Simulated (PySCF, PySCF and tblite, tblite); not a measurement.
# C4H6: telling isomers apart by computed NMR, part 3 of 4

PySCF and tblite. Atoms count from 0. Earlier steps stand in the parts before.

### 15 Couplings, isomer C, conformer 1: B3LYP/pcJ-1

The job: settings as JSON, then the geometry in Å.

```
{"job": {"xc": "B3LYP", "basis": "pcJ-1", "kind": "j"}, "charge": 0, "multiplicity": 1}
C      2.210894    -0.067773     0.346296
C      1.095320    -0.336710     0.007941
C     -0.264373    -0.631511    -0.398137
C     -1.163778     0.597284    -0.259962
H      3.192127     0.156302     0.641193
H     -0.649097    -1.446703     0.222198
H     -0.255077    -0.970996    -1.438358
H     -0.794287     1.409352    -0.882313
H     -1.183589     0.939064     0.772573
H     -2.179255     0.356344    -0.567271
```

Log:

```text
coarse grid: 8064 points
cycle   1  E = -155.9019293405  dE =  3.053e-01  |g| = 4.225e-01  |ddm| = 2.675e+00
cycle   2  E = -155.9016889282  dE =  2.404e-04  |g| = 4.201e-01  |ddm| = 7.472e-01
cycle   3  E = -155.9476580090  dE = -4.597e-02  |g| = 3.334e-02  |ddm| = 3.714e-01
cycle   4  E = -155.9478169141  dE = -1.589e-04  |g| = 1.899e-02  |ddm| = 3.482e-02
cycle   5  E = -155.9478885147  dE = -7.160e-05  |g| = 8.072e-03  |ddm| = 1.633e-02
cycle   6  E = -155.9479014124  dE = -1.290e-05  |g| = 3.241e-03  |ddm| = 6.631e-03
cycle   7  E = -155.9479040458  dE = -2.633e-06  |g| = 2.603e-04  |ddm| = 2.234e-03
final grid: 77064 points
cycle   8  E = -155.9836053924  dE = -7.183e-05  |g| = 4.735e-03  |ddm| = 1.692e-02
cycle   9  E = -155.9836037966  dE =  1.596e-06  |g| = 5.258e-03  |ddm| = 7.248e-03
cycle  10  E = -155.9836106368  dE = -6.840e-06  |g| = 6.996e-04  |ddm| = 3.945e-03
cycle  11  E = -155.9836106099  dE =  2.691e-08  |g| = 7.743e-04  |ddm| = 9.082e-04
cycle  12  E = -155.9836107543  dE = -1.444e-07  |g| = 1.164e-04  |ddm| = 4.982e-04
cycle  13  E = -155.9836107577  dE = -3.384e-09  |g| = 8.786e-06  |ddm| = 9.525e-05
cycle  14  E = -155.9836107577  dE = -1.609e-11  |g| = 1.911e-06  |ddm| = 8.384e-06
converged SCF energy = -155.9836107577

Indirect spin-spin couplings (Hz)
  i      j    bonds     total        FC       PSO       DSO        SD
  0 C    1 C    1    196.804   189.025     7.686     0.093         -
  0 C    2 C    2     12.434    12.745    -0.160    -0.152         -
  0 C    3 C    3      2.303     2.405    -0.031    -0.071         -
  0 C    4 H    1    261.333   261.887    -0.969     0.415         -
  0 C    5 H    3      4.325     4.026     0.770    -0.470         -
  0 C    6 H    3      4.305     4.009     0.766    -0.469         -
  0 C    7 H    4     -0.212    -0.132     0.084    -0.164         -
  0 C    8 H    4     -0.210    -0.131     0.085    -0.164         -
  0 C    9 H    4      1.214     1.167     0.459    -0.412         -
  1 C    2 C    1     72.274    73.865    -1.793     0.201         -
  1 C    3 C    2     -3.604    -3.519    -0.093     0.008         -
  1 C    4 H    2     51.576    46.839     5.980    -1.243         -
  1 C    5 H    2    -10.586   -10.466     0.021    -0.141         -
  1 C    6 H    2    -10.617   -10.498     0.021    -0.140         -
  1 C    7 H    3      3.274     3.230    -0.003     0.046         -
  1 C    8 H    3      3.322     3.279    -0.004     0.047         -
  1 C    9 H    3     14.002    13.978     0.461    -0.437         -
  2 C    3 C    1     33.625    33.390     0.073     0.162         -
  2 C    4 H    3      3.496     3.433     0.584    -0.520         -
  2 C    5 H    1    137.184   135.484     0.925     0.775         -
  2 C    6 H    1    137.115   135.414     0.926     0.775         -
  2 C    7 H    2     -4.106    -4.162     0.277    -0.221         -
  2 C    8 H    2     -4.099    -4.156     0.277    -0.221         -
  2 C    9 H    2     -2.621    -2.654     0.252    -0.219         -
  3 C    4 H    4     -2.342    -2.291     0.247    -0.298         -
  3 C    5 H    2     -4.820    -4.871     0.310    -0.258         -
  3 C    6 H    2     -4.830    -4.882     0.309    -0.258         -
  3 C    7 H    1    136.233   134.551     1.107     0.574         -
  3 C    8 H    1    136.260   134.579     1.107     0.574         -
  3 C    9 H    1    131.494   129.722     1.220     0.553         -
  4 H    5 H    4     -3.764    -3.692     1.584    -1.656         -
  4 H    6 H    4     -3.772    -3.699     1.582    -1.655         -
  4 H    9 H    5     -0.323    -0.231     1.267    -1.359         -
  5 H    6 H    2    -16.933   -17.037     2.587    -2.484         -
  5 H    7 H    3     15.922    16.011     2.905    -2.993         -
  5 H    8 H    3      4.278     4.387     0.555    -0.664         -
  5 H    9 H    3      4.096     4.208     0.532    -0.644         -
  6 H    7 H    3      4.346     4.454     0.545    -0.653         -
  6 H    8 H    3     15.935    16.023     2.905    -2.993         -
  6 H    9 H    3      4.041     4.153     0.539    -0.651         -
  7 H    8 H    2    -13.699   -13.777     2.847    -2.769         -
  7 H    9 H    2    -13.255   -13.323     2.942    -2.874         -
  8 H    9 H    2    -13.258   -13.326     2.942    -2.874         -
```

Wall time 12 s (1 thread of AMD EPYC 7R43, shared host).

This run: HOMO -7.46 eV, LUMO 0.88 eV; dipole 0.77 D.

### 16 Boltzmann average, isomer C: properties at B97-2/pcSseg-1 in chloroform

The job: settings as JSON, then the geometry in Å.

```
{"job": {"study": "conf", "smiles": "C#CCC", "search": {"seed": 5357, "n_embed": 45, "ff_keep": 10, "window": 2.5, "nmax": 6, "temps": [250, 298.15, 350], "t_ref": 298.15, "order": 0.0005}, "level": {"nmr": {"xc": "B97-2", "basis": "pcSseg-1", "solvent": "chloroform"}, "sp": {"xc": "PBE0", "basis": "def2-SVP", "solvent": "chloroform"}, "j": {"xc": "B3LYP", "basis": "pcJ-1"}}, "kind": "conf"}, "charge": 0, "multiplicity": 1}
C      2.210894    -0.067773     0.346296
C      1.095320    -0.336710     0.007941
C     -0.264373    -0.631511    -0.398137
C     -1.163778     0.597284    -0.259962
H      3.192127     0.156302     0.641193
H     -0.649097    -1.446703     0.222198
H     -0.255077    -0.970996    -1.438358
H     -0.794287     1.409352    -0.882313
H     -1.183589     0.939064     0.772573
H     -2.179255     0.356344    -0.567271
```

Log:

```text
conformer  sym    E(xTB)   E(DFT)   G(298.15 K)  weight  dipole/D
    1     Cs      0.000    0.000    0.000   1.0000    0.970

mean shielding (ppm) by class
class atoms           250 K   298.15 K      350 K
  0 C  0            115.478    115.478    115.478
  1 C  1             96.734     96.734     96.734
  2 C  2             171.16     171.16     171.16
  3 C  3            169.267    169.267    169.267
  4 H  4              30.23      30.23      30.23
  5 H  5,6           29.393     29.393     29.393
  6 H  7,8,9         30.546     30.546     30.546
```

The search (ETKDG and KDG, MMFF94s, GFN2-xTB) embedded 45 structures, kept 1 distinct ones after the force field and 1 after xTB; 1 was carried on (window 2.5 kcal/mol at the search's own energies). Energies: PBE0/def2-SVP in chloroform with D3(BJ).

Conformer by conformer (298 K):

```
no.  group  mirror pair  ΔE xTB  ΔE DFT    ΔG  weight (%)  μ (D)      A, B, C (GHz)
  1     Cs           no    0.00    0.00  0.00       100.0   0.97  27.05, 4.66, 4.18
```

Energies in kcal/mol. ΔG holds xTB vibrations and rotation, symmetry numbers and mirror pairs.

Shifts against references run at the same level (13C TMS 186.8, 1H TMS 31.80 ppm of shielding), by class of atoms, at 298 K:

```
     atoms                           environment  average
        C1                         alkyne carbon     90.1
        C0                terminal alkyne carbon     71.4
        C3                         methyl carbon     17.6
        C2                   propargylic sp3 CH2     15.7
    H5, H6     hydrogen on a propargylic sp3 CH2     2.41
        H4  hydrogen on a terminal alkyne carbon     1.57
H7, H8, H9           hydrogen on a methyl carbon     1.26
```

Couplings (Hz, B3LYP/pcJ-1; one pair named for each class), from conformers that hold 100 % of the weight:

```
 pair  bonds  average
C0–H4      1    261.3
C0–C1      1    196.8
C2–H5      1    137.2
C3–H7      1    134.7
C1–C2      1     72.3
C2–C3      1     33.6
C1–H4      2     51.6
H5–H6      2    -16.9
H7–H8      2    -13.4
C1–H5      2    -10.6
C3–H5      2     -4.8
C2–H7      2     -3.6
H5–H7      3      8.1
C1–H7      3      6.9
C0–H5      3      4.3
C2–H4      3      3.5
H4–H5      4     -3.8
C3–H4      4     -2.3
```

Effective distances for nuclear Overhauser effects, ⟨r⁻⁶⟩^(−1/6) over all pairs of two classes (Å): H5···H7 2.61.

### 17 GFN2-xTB relaxation, isomer D, conformer 1

The job: settings as JSON, then the geometry in Å.

```
{"job": {"xc": "GFN2-xTB", "basis": "xTB", "kind": "relax"}, "charge": 0, "multiplicity": 1}
C     -2.019600     0.148200    -0.571500
C     -0.595500     0.048300    -0.330800
C      0.598800    -0.047800    -0.112800
C      2.026500    -0.143900     0.124800
H     -2.601400    -0.248500     0.280400
H     -2.325800     1.194500    -0.719700
H     -2.309700    -0.406500    -1.470600
H      2.497500     0.843600     0.170500
H      2.522000    -0.733200    -0.654600
H      2.216000    -0.649900     1.093100
```

Log:

```text
step      E/eV     max force
  0    -314.45443    1.923
  1    -314.37917    5.334
  2    -314.48136    0.202
  3    -314.48415    0.162
  4    -314.49188    0.134
  5    -314.49327    0.122
  6    -314.49606    0.075
  7    -314.49637    0.034
  8    -314.49637    0.034
  9    -314.49643    0.045
 10    -314.49647    0.100
 11    -314.49655    0.017
 12    -314.49656    0.006
 13    -314.49656    0.003
```

Gain 0.042 eV; displacement 0.03 Å root mean square.

### 18 Shieldings, isomer D, conformer 1: B97-2/pcSseg-1 in chloroform

The job: settings as JSON, then the geometry in Å.

```
{"job": {"xc": "B97-2", "basis": "pcSseg-1", "solvent": "chloroform", "kind": "nmr", "pop": false}, "charge": 0, "multiplicity": 1}
C     -2.010693     0.149889    -0.569085
C     -0.587084     0.045884    -0.323978
C      0.589987    -0.041948    -0.119200
C      2.012528    -0.148853     0.130739
H     -2.565971    -0.250956     0.279063
H     -2.291020     1.193527    -0.712314
H     -2.279035    -0.412896    -1.463263
H      2.462891     0.843361     0.162259
H      2.489483    -0.727595    -0.660381
H      2.187799    -0.645758     1.085045
```

Log:

```text
coarse grid: 8064 points
cycle   1  E = -155.8514895191  dE =  3.586e-01  |g| = 3.474e-01  |ddm| = 3.297e+00
cycle   2  E = -155.8610195545  dE = -9.530e-03  |g| = 2.948e-01  |ddm| = 8.312e-01
cycle   3  E = -155.8850873489  dE = -2.407e-02  |g| = 1.974e-02  |ddm| = 3.674e-01
cycle   4  E = -155.8851821003  dE = -9.475e-05  |g| = 2.976e-03  |ddm| = 2.826e-02
cycle   5  E = -155.8851842510  dE = -2.151e-06  |g| = 6.501e-04  |ddm| = 4.881e-03
final grid: 77064 points
cycle   6  E = -155.9047960082  dE = -3.098e-05  |g| = 2.119e-03  |ddm| = 5.160e-02
cycle   7  E = -155.9047947367  dE =  1.271e-06  |g| = 3.064e-03  |ddm| = 3.561e-03
cycle   8  E = -155.9047969073  dE = -2.171e-06  |g| = 7.262e-04  |ddm| = 2.487e-03
cycle   9  E = -155.9047970289  dE = -1.216e-07  |g| = 1.592e-04  |ddm| = 5.957e-04
cycle  10  E = -155.9047970352  dE = -6.287e-09  |g| = 2.031e-05  |ddm| = 1.543e-04
cycle  11  E = -155.9047970353  dE = -9.487e-11  |g| = 3.894e-06  |ddm| = 1.550e-05
converged SCF energy = -155.9047970353

GIAO shielding tensors (ppm)
atom      isotropic    diamagn.    paramagn.     s11        s22        s33       span
  0 C      181.616     253.351     -71.734    174.452    174.473    195.923     21.470
  1 C      107.156     264.551    -157.394     23.103     23.123    275.243    252.141
  2 C      107.157     264.497    -157.340     23.104     23.121    275.246    252.142
  3 C      181.617     253.366     -71.749    174.457    174.474    195.920     21.462
  4 H       29.781      29.552       0.229     24.711     28.057     36.577     11.866
  5 H       29.788      29.063       0.725     24.721     28.050     36.593     11.872
  6 H       29.787      28.718       1.069     24.720     28.051     36.590     11.870
  7 H       29.787      29.134       0.653     24.719     28.051     36.590     11.872
  8 H       29.787      28.748       1.039     24.720     28.051     36.591     11.871
  9 H       29.782      29.585       0.197     24.712     28.057     36.578     11.866
```

Run time: 5.5 s. Hardware: 1 thread of AMD EPYC 7R43, shared host.

Key values: HOMO -7.00 eV, LUMO 1.71 eV; dipole 0.01 D.

### 19 Single-point energy, isomer D, conformer 1: PBE0/def2-SVP in chloroform

Changed since step 18:

```diff
@@ -1,2 +1,2 @@
-{"job": {"xc": "B97-2", "basis": "pcSseg-1", "solvent": "chloroform", "kind": "nmr", "pop": false}, "charge": 0, "multiplicity": 1}
+{"job": {"xc": "PBE0", "basis": "def2-SVP", "solvent": "chloroform", "kind": "sp"}, "charge": 0, "multiplicity": 1}
 C     -2.010693     0.149889    -0.569085
```

Log:

```text
coarse grid: 8064 points
cycle   1  E = -155.6166685814  dE =  3.490e-01  |g| = 3.145e-01  |ddm| = 3.319e+00
cycle   2  E = -155.6276153365  dE = -1.095e-02  |g| = 2.443e-01  |ddm| = 5.970e-01
cycle   3  E = -155.6448721064  dE = -1.726e-02  |g| = 1.824e-02  |ddm| = 2.634e-01
cycle   4  E = -155.6449608541  dE = -8.875e-05  |g| = 3.093e-03  |ddm| = 2.200e-02
cycle   5  E = -155.6449629497  dE = -2.096e-06  |g| = 8.961e-04  |ddm| = 6.486e-03
final grid: 77064 points
cycle   6  E = -155.6696320797  dE = -1.611e-05  |g| = 6.308e-03  |ddm| = 2.205e-02
cycle   7  E = -155.6696316584  dE =  4.213e-07  |g| = 6.536e-03  |ddm| = 1.104e-02
cycle   8  E = -155.6696421233  dE = -1.046e-05  |g| = 1.141e-03  |ddm| = 5.956e-03
cycle   9  E = -155.6696424486  dE = -3.253e-07  |g| = 1.372e-04  |ddm| = 1.029e-03
cycle  10  E = -155.6696424531  dE = -4.557e-09  |g| = 4.290e-05  |ddm| = 1.620e-04
cycle  11  E = -155.6696424536  dE = -5.052e-10  |g| = 1.115e-06  |ddm| = 4.757e-05
converged SCF energy = -155.6696424536
```

It took 2.5 s on 1 thread of AMD EPYC 7R43, shared host.

Key values: HOMO -7.17 eV, LUMO 1.91 eV; dipole 0.01 D.

### 20 Couplings, isomer D, conformer 1: B3LYP/pcJ-1

Changed since step 19:

```diff
@@ -1,2 +1,2 @@
-{"job": {"xc": "PBE0", "basis": "def2-SVP", "solvent": "chloroform", "kind": "sp"}, "charge": 0, "multiplicity": 1}
+{"job": {"xc": "B3LYP", "basis": "pcJ-1", "kind": "j"}, "charge": 0, "multiplicity": 1}
 C     -2.010693     0.149889    -0.569085
```

Log:

```text
coarse grid: 8064 points
cycle   1  E = -155.9149518319  dE =  3.367e-01  |g| = 4.075e-01  |ddm| = 2.749e+00
cycle   2  E = -155.9179175191  dE = -2.966e-03  |g| = 3.876e-01  |ddm| = 7.620e-01
cycle   3  E = -155.9588034922  dE = -4.089e-02  |g| = 2.687e-02  |ddm| = 4.056e-01
cycle   4  E = -155.9589583837  dE = -1.549e-04  |g| = 4.838e-03  |ddm| = 2.593e-02
cycle   5  E = -155.9589630014  dE = -4.618e-06  |g| = 9.780e-04  |ddm| = 5.376e-03
final grid: 77064 points
cycle   6  E = -155.9935940033  dE = -6.668e-05  |g| = 5.911e-03  |ddm| = 1.569e-02
cycle   7  E = -155.9935872022  dE =  6.801e-06  |g| = 7.891e-03  |ddm| = 8.987e-03
cycle   8  E = -155.9936008980  dE = -1.370e-05  |g| = 2.347e-03  |ddm| = 5.904e-03
cycle   9  E = -155.9936021898  dE = -1.292e-06  |g| = 4.615e-04  |ddm| = 1.814e-03
cycle  10  E = -155.9936022385  dE = -4.866e-08  |g| = 8.207e-05  |ddm| = 3.191e-04
cycle  11  E = -155.9936022403  dE = -1.777e-09  |g| = 4.089e-06  |ddm| = 8.073e-05
cycle  12  E = -155.9936022403  dE = -4.547e-12  |g| = 4.464e-07  |ddm| = 3.389e-06
converged SCF energy = -155.9936022403

Indirect spin-spin couplings (Hz)
  i      j    bonds     total        FC       PSO       DSO        SD
  0 C    1 C    1     74.375    75.734    -1.526     0.167         -
  0 C    2 C    2     13.273    13.596    -0.176    -0.148         -
  0 C    3 C    3      1.339     1.368     0.049    -0.078         -
  0 C    4 H    1    136.446   134.685     1.212     0.549         -
  0 C    5 H    1    136.513   134.754     1.211     0.549         -
  0 C    6 H    1    136.496   134.736     1.211     0.549         -
  0 C    7 H    4     -1.806    -1.781     0.226    -0.251         -
  0 C    8 H    4     -1.806    -1.780     0.226    -0.251         -
  0 C    9 H    4     -1.806    -1.781     0.225    -0.251         -
  1 C    2 C    1    201.996   194.016     7.839     0.141         -
  1 C    3 C    2     13.271    13.595    -0.176    -0.148         -
  1 C    4 H    2    -11.309   -11.221     0.124    -0.211         -
  1 C    5 H    2    -11.298   -11.210     0.125    -0.213         -
  1 C    6 H    2    -11.299   -11.211     0.125    -0.212         -
  1 C    7 H    3      4.667     4.381     0.717    -0.431         -
  1 C    8 H    3      4.674     4.387     0.718    -0.431         -
  1 C    9 H    3      4.675     4.391     0.714    -0.430         -
  2 C    3 C    1     74.366    75.725    -1.526     0.167         -
  2 C    4 H    3      4.671     4.387     0.713    -0.430         -
  2 C    5 H    3      4.675     4.388     0.718    -0.431         -
  2 C    6 H    3      4.670     4.384     0.717    -0.431         -
  2 C    7 H    2    -11.305   -11.218     0.125    -0.212         -
  2 C    8 H    2    -11.298   -11.211     0.125    -0.212         -
  2 C    9 H    2    -11.307   -11.220     0.124    -0.211         -
  3 C    4 H    4     -1.806    -1.781     0.225    -0.251         -
  3 C    5 H    4     -1.805    -1.779     0.226    -0.252         -
  3 C    6 H    4     -1.806    -1.781     0.226    -0.251         -
  3 C    7 H    1    136.521   134.762     1.211     0.549         -
  3 C    8 H    1    136.510   134.750     1.211     0.549         -
  3 C    9 H    1    136.434   134.673     1.212     0.549         -
  4 H    5 H    2    -16.608   -16.668     3.033    -2.973         -
  4 H    6 H    2    -16.624   -16.684     3.031    -2.971         -
  4 H    7 H    5      1.911     2.014     0.871    -0.973         -
  4 H    8 H    5      2.379     2.482     0.891    -0.994         -
  4 H    9 H    5      6.725     6.824     0.461    -0.559         -
  5 H    6 H    2    -16.617   -16.677     3.033    -2.973         -
  5 H    7 H    5      6.712     6.810     0.467    -0.565         -
  5 H    8 H    5      1.912     2.015     0.873    -0.975         -
  5 H    9 H    5      2.377     2.480     0.892    -0.995         -
  6 H    7 H    5      2.382     2.485     0.894    -0.996         -
  6 H    8 H    5      6.714     6.813     0.466    -0.565         -
  6 H    9 H    5      1.911     2.013     0.871    -0.973         -
  7 H    8 H    2    -16.603   -16.663     3.034    -2.974         -
  7 H    9 H    2    -16.615   -16.675     3.032    -2.972         -
  8 H    9 H    2    -16.626   -16.686     3.031    -2.971         -
```

Run time: 9.5 s. Hardware: 1 thread of AMD EPYC 7R43, shared host.

This run: HOMO -6.89 eV, LUMO 1.43 eV; dipole 0.01 D.

(Continued in part 4 of 4.)
